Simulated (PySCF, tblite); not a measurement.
# C5H12: changes of charge, part 4 of 4

tblite 0.8.0 and PySCF 2.14.0. Atoms count from 0. Earlier steps stand in the parts before.

### Step 34. Changes of charge: PBE0-D3(BJ)/pcseg-1

This step combines the energies above: geometries from PBE0-D3(BJ)/def2-SVP, zero-point and thermal terms from GFN2-xTB.

What the job is given:

```
{"job": {"kind": "rx", "dirs": [1], "geom": {"xc": "PBE0", "basis": "def2-SVP", "d3": "d3bj", "grid": 1}, "level": {"xc": "PBE0", "basis": "pcseg-1", "d3": "d3bj"}}, "charge": 0, "multiplicity": 1}
C     -2.545717    -0.271798     0.301006
C     -1.241238     0.429023     0.645226
C     -0.015803    -0.234529     0.032399
C      1.295950     0.459480     0.372411
C      2.513352    -0.209373    -0.245171
H     -3.412029     0.230893     0.757417
H     -2.710877    -0.295516    -0.788394
H     -2.543246    -1.315887     0.653922
H     -1.286356     1.481489     0.312770
H     -1.119731     0.469103     1.742440
H      0.032419    -1.288504     0.363603
H     -0.133372    -0.274741    -1.066434
H      1.243832     1.512431     0.042491
H      1.410377     0.497740     1.470444
H      2.443715    -0.228561    -1.344900
H      3.444577     0.314457     0.019365
H      2.611054    -1.253222     0.094596
```

Output (the driver's rows laid out field by field):

```text
ionisation and electron attachment, PBE0-D3(BJ)/pcseg-1 // PBE0-D3(BJ)/def2-SVP

row 1
  change                  oxidation
  charge                  1
  multiplicity            2
  vertical_ev             10.9396
  vertical_s2             0.754
  formula                 C5H12
  kept                    yes
  pieces                  1
  point_group             C1
  faults                  imaginary_mode
  adiabatic_electronic_ev 10.1584
  adiabatic_ev            9.9195
  free_energy_ev          9.8589
  s2                      0.753
  bonds_moved             1 2 1.522 1.629; 0 1 1.52 1.483; 3 13 1.105 1.136; 3 4 1.52 1.492
  spin_on                 1 C 0.268; 2 C 0.237; 3 C 0.197; 13 H 0.117
  charge_moved            13 H 0.126; 8 H 0.107; 1 C 0.087
  vertical_back_ev        9.1566
  relaxation_parent_ev    1.0018
  relaxation_ion_ev       0.7812
  reorganisation_ev       1.783
```

It took 61 s on 1 thread of Arm Neoverse V1, shared host; peak memory 0.56 GiB.

Energy taken up on oxidation, or given off on reduction (eV; adiabatic with zero-point energy):

| change | product | vertical | adiabatic | free energy | reorganisation | ⟨S²⟩ |
| --- | --- | --- | --- | --- | --- | --- |
| oxidation (multiplicity 2) | C5H12 | 10.94 | 9.92 | 9.86 | 1.78 | 0.75 |

On oxidation to multiplicity 2 charge changes most on H13 (+0.13 e), H8 (+0.11 e), C1 (+0.09 e); the spin sits on C1 (0.27), C2 (0.24), C3 (0.20); the bond C1–C2 goes from 1.522 to 1.629 Å.

The driver flags rows whose values are rough: an imaginary mode (oxidation).

### Step 35. Single point (C5H12): PBE0-D3(BJ)/6-31G

Geometry: PBE0-D3(BJ)/def2-SVP.

The job, as its differences from that of step 34:

```diff
@@ -1,2 +1,2 @@
-{"job": {"kind": "rx", "dirs": [1], "geom": {"xc": "PBE0", "basis": "def2-SVP", "d3": "d3bj", "grid": 1}, "level": {"xc": "PBE0", "basis": "pcseg-1", "d3": "d3bj"}}, "charge": 0, "multiplicity": 1}
+{"job": {"kind": "sp", "xc": "PBE0", "basis": "6-31G", "d3": "d3bj", "grid": 2}, "charge": 0, "multiplicity": 1}
 C     -2.545717    -0.271798     0.301006
```

Log:

```text
coarse grid: 12872 points
cycle   1  E = -197.4762858102  dE =  1.760e-01  |g| = 3.999e-01  |ddm| = 3.238e+00
cycle   2  E = -197.4703619829  dE =  5.924e-03  |g| = 4.303e-01  |ddm| = 8.820e-01
cycle   3  E = -197.5215092389  dE = -5.115e-02  |g| = 9.514e-03  |ddm| = 4.551e-01
cycle   4  E = -197.5215182220  dE = -8.983e-06  |g| = 8.384e-03  |ddm| = 2.008e-02
cycle   5  E = -197.5215365830  dE = -1.836e-05  |g| = 4.980e-04  |ddm| = 8.498e-03
cycle   6  E = -197.5215366592  dE = -7.618e-08  |g| = 9.066e-05  |ddm| = 1.051e-03
final grid: 120504 points
cycle   7  E = -197.4787794444  dE = -2.163e-05  |g| = 7.560e-03  |ddm| = 2.072e-02
cycle   8  E = -197.4787766294  dE =  2.815e-06  |g| = 8.304e-03  |ddm| = 1.633e-02
cycle   9  E = -197.4787954244  dE = -1.879e-05  |g| = 1.253e-04  |ddm| = 8.367e-03
cycle  10  E = -197.4787954265  dE = -2.149e-09  |g| = 9.983e-05  |ddm| = 2.789e-04
converged SCF energy = -197.4787954265
```

Wall time 1.9 s (1 thread of Arm Neoverse V1, shared host); peak memory 0.48 GiB.

### Step 36. Single point (C5H12+ (doublet)): PBE0-D3(BJ)/6-31G

Geometry: PBE0-D3(BJ)/def2-SVP, that of another charge or spin state.

The job, as its differences from that of step 35:

```diff
@@ -1,2 +1,2 @@
-{"job": {"kind": "sp", "xc": "PBE0", "basis": "6-31G", "d3": "d3bj", "grid": 2}, "charge": 0, "multiplicity": 1}
+{"job": {"kind": "sp", "xc": "PBE0", "basis": "6-31G", "d3": "d3bj", "grid": 2}, "charge": 1, "multiplicity": 2}
 C     -2.545717    -0.271798     0.301006
```

Log:

```text
final grid: 120504 points
cycle   1  E = -197.0816592283  dE = -2.253e-10  |g| = 1.624e-05  |ddm| = 5.413e-05
converged SCF energy = -197.0816592283
```

Run time: 19 s. Hardware: 1 thread of Arm Neoverse V1, shared host; peak memory 0.5 GiB.

### Step 37. Single point (C₅H₁₂): PBE0-D3(BJ)/6-31G

Geometry: PBE0-D3(BJ)/def2-SVP, that of another charge or spin state.

What the job is given:

```
{"job": {"kind": "sp", "xc": "PBE0", "basis": "6-31G", "d3": "d3bj", "grid": 2}, "charge": 0, "multiplicity": 1}
C     -1.801231     0.333902     1.065764
C     -1.187142     0.072177    -0.258109
C      0.000686    -1.037876    -0.367599
C      1.138349    -0.416461     0.456880
C      1.837004     0.809172    -0.028665
H     -2.743861     0.894024     0.895990
H     -2.068523    -0.584080     1.608589
H     -1.190560     0.995175     1.700795
H     -1.846112    -0.546823    -0.916957
H     -0.841013     0.971583    -0.784512
H     -0.371214    -1.981855     0.053067
H      0.264929    -1.163619    -1.425992
H      0.898265    -0.397118     1.528859
H      1.788593    -1.330381     0.276183
H      1.277473     1.724646     0.233965
H      2.805754     0.914392     0.491932
H      2.031922     0.790267    -1.110297
```

Log:

```text
coarse grid: 12872 points
cycle   1  E = -197.4358061092  dE =  1.853e-01  |g| = 4.128e-01  |ddm| = 3.275e+00
cycle   2  E = -197.4235977280  dE =  1.221e-02  |g| = 4.670e-01  |ddm| = 9.512e-01
cycle   3  E = -197.4837456485  dE = -6.015e-02  |g| = 2.080e-02  |ddm| = 5.103e-01
cycle   4  E = -197.4838058322  dE = -6.018e-05  |g| = 1.532e-02  |ddm| = 3.642e-02
cycle   5  E = -197.4838665451  dE = -6.071e-05  |g| = 1.353e-03  |ddm| = 1.414e-02
cycle   6  E = -197.4838670586  dE = -5.136e-07  |g| = 4.487e-04  |ddm| = 2.270e-03
final grid: 120504 points
cycle   7  E = -197.4405604665  dE = -2.119e-05  |g| = 7.630e-03  |ddm| = 2.039e-02
cycle   8  E = -197.4405562968  dE =  4.170e-06  |g| = 8.622e-03  |ddm| = 1.674e-02
cycle   9  E = -197.4405765653  dE = -2.027e-05  |g| = 3.122e-04  |ddm| = 9.024e-03
cycle  10  E = -197.4405765900  dE = -2.468e-08  |g| = 1.243e-04  |ddm| = 4.986e-04
cycle  11  E = -197.4405765939  dE = -3.900e-09  |g| = 2.186e-05  |ddm| = 1.271e-04
converged SCF energy = -197.4405765939
```

It took 2.1 s on 1 thread of Arm Neoverse V1, shared host; peak memory 0.49 GiB.

### Step 38. Single point (C5H12+ (doublet)): PBE0-D3(BJ)/6-31G

Geometry: PBE0-D3(BJ)/def2-SVP.

The job, as its differences from that of step 37:

```diff
@@ -1,2 +1,2 @@
-{"job": {"kind": "sp", "xc": "PBE0", "basis": "6-31G", "d3": "d3bj", "grid": 2}, "charge": 0, "multiplicity": 1}
+{"job": {"kind": "sp", "xc": "PBE0", "basis": "6-31G", "d3": "d3bj", "grid": 2}, "charge": 1, "multiplicity": 2}
 C     -1.801231     0.333902     1.065764
```

Log:

```text
final grid: 120504 points
cycle   1  E = -197.0580432520  dE =  1.283e-02  |g| = 2.975e-01  |ddm| = 7.214e-01
cycle   2  E = -197.0324086878  dE =  2.563e-02  |g| = 3.661e-01  |ddm| = 7.008e-01
cycle   3  E = -197.1088035959  dE = -7.639e-02  |g| = 1.596e-02  |ddm| = 3.982e-01
cycle   4  E = -197.1089203652  dE = -1.168e-04  |g| = 9.607e-03  |ddm| = 2.498e-02
cycle   5  E = -197.1089747311  dE = -5.437e-05  |g| = 2.195e-03  |ddm| = 1.236e-02
cycle   6  E = -197.1089783059  dE = -3.575e-06  |g| = 1.034e-03  |ddm| = 3.450e-03
cycle   7  E = -197.1089791234  dE = -8.175e-07  |g| = 3.728e-04  |ddm| = 1.553e-03
cycle   8  E = -197.1089792506  dE = -1.273e-07  |g| = 5.803e-05  |ddm| = 8.876e-04
cycle   9  E = -197.1089792543  dE = -3.716e-09  |g| = 3.083e-05  |ddm| = 1.344e-04
converged SCF energy = -197.1089792543
```

Run time: 4.2 s. Hardware: 1 thread of Arm Neoverse V1, shared host; peak memory 0.5 GiB.

### Step 39. Changes of charge: PBE0-D3(BJ)/6-31G

This step combines the energies above: geometries from PBE0-D3(BJ)/def2-SVP, zero-point and thermal terms from GFN2-xTB.

What the job is given:

```
{"job": {"kind": "rx", "dirs": [1], "geom": {"xc": "PBE0", "basis": "def2-SVP", "d3": "d3bj", "grid": 1}, "level": {"xc": "PBE0", "basis": "6-31G", "d3": "d3bj"}}, "charge": 0, "multiplicity": 1}
C     -2.545717    -0.271798     0.301006
C     -1.241238     0.429023     0.645226
C     -0.015803    -0.234529     0.032399
C      1.295950     0.459480     0.372411
C      2.513352    -0.209373    -0.245171
H     -3.412029     0.230893     0.757417
H     -2.710877    -0.295516    -0.788394
H     -2.543246    -1.315887     0.653922
H     -1.286356     1.481489     0.312770
H     -1.119731     0.469103     1.742440
H      0.032419    -1.288504     0.363603
H     -0.133372    -0.274741    -1.066434
H      1.243832     1.512431     0.042491
H      1.410377     0.497740     1.470444
H      2.443715    -0.228561    -1.344900
H      3.444577     0.314457     0.019365
H      2.611054    -1.253222     0.094596
```

Output (the driver's rows laid out field by field):

```text
ionisation and electron attachment, PBE0-D3(BJ)/6-31G // PBE0-D3(BJ)/def2-SVP

row 1
  change                  oxidation
  charge                  1
  multiplicity            2
  vertical_ev             10.8066
  vertical_s2             0.752
  formula                 C5H12
  kept                    yes
  pieces                  1
  point_group             C1
  faults                  imaginary_mode
  adiabatic_electronic_ev 10.0632
  adiabatic_ev            9.8243
  free_energy_ev          9.7637
  s2                      0.753
  bonds_moved             1 2 1.522 1.629; 0 1 1.52 1.483; 3 13 1.105 1.136; 3 4 1.52 1.492
  spin_on                 1 C 0.266; 2 C 0.241; 3 C 0.195; 13 H 0.118
  charge_moved            13 H 0.125; 8 H 0.108; 1 C 0.082
  vertical_back_ev        9.0232
  relaxation_parent_ev    1.04
  relaxation_ion_ev       0.7434
  reorganisation_ev       1.7834
```

Wall time 28 s (1 thread of Arm Neoverse V1, shared host); peak memory 0.5 GiB.

Energy taken up on oxidation, or given off on reduction (eV; adiabatic with zero-point energy):

| change | product | vertical | adiabatic | free energy | reorganisation | ⟨S²⟩ |
| --- | --- | --- | --- | --- | --- | --- |
| oxidation (multiplicity 2) | C5H12 | 10.81 | 9.82 | 9.76 | 1.78 | 0.75 |

On oxidation to multiplicity 2 charge changes most on H13 (+0.12 e), H8 (+0.11 e), C1 (+0.08 e); the spin sits on C1 (0.27), C2 (0.24), C3 (0.20); the bond C1–C2 goes from 1.522 to 1.629 Å.

The driver flags rows whose values are rough: an imaginary mode (oxidation).

### Step 40. Summary of results

This closing draws on all 4 parts.

```
                                    quantity                                 value
   strongest single infrared mode (GFN2-xTB)                 2975 cm⁻¹, 135 km/mol
                zero-point energy (GFN2-xTB)                         99.9 kcal/mol
                                 point group                                   C2v
        rotational constants (main isotopes)                 17.11, 1.94, 1.85 GHz
ionisation energy (PBE0-D3(BJ)/ma-def2-TZVP)  vertical 10.83 eV, adiabatic 9.82 eV
       ionisation energy (OPBE/ma-def2-TZVP)  vertical 10.24 eV, adiabatic 9.53 eV
 ionisation energy (PBE0-D3(BJ)/aug-pcseg-1)  vertical 10.87 eV, adiabatic 9.84 eV
ionisation energy (BLYP-D3(BJ)/ma-def2-TZVP)  vertical 10.24 eV, adiabatic 9.45 eV
     ionisation energy (PBE0-D3(BJ)/pcseg-1)  vertical 10.94 eV, adiabatic 9.92 eV
       ionisation energy (PBE0-D3(BJ)/6-31G)  vertical 10.81 eV, adiabatic 9.82 eV
```

**Reading.** All 45 modes are real, so the xTB geometry is a minimum. Unscaled tight-binding wavenumbers are off by several per cent, some by more. Its intensities can rank the bands wrongly. The optimisation took 4 steps and gained 0.051 eV; among the close pairs (by a distance rule), C4–H16 changed most, from 1.088 to 1.102 Å (PBE0/def2-SVP). No frequency check was run at this level, so the end point may be a saddle. At PBE0-D3(BJ)/ma-def2-TZVP, relaxation with the zero-point term after oxidation moves the energy taken up from 10.83 eV (vertical) to 9.82 eV (adiabatic, with zero-point energy). The driver flags rows whose values are rough: an imaginary mode (oxidation).
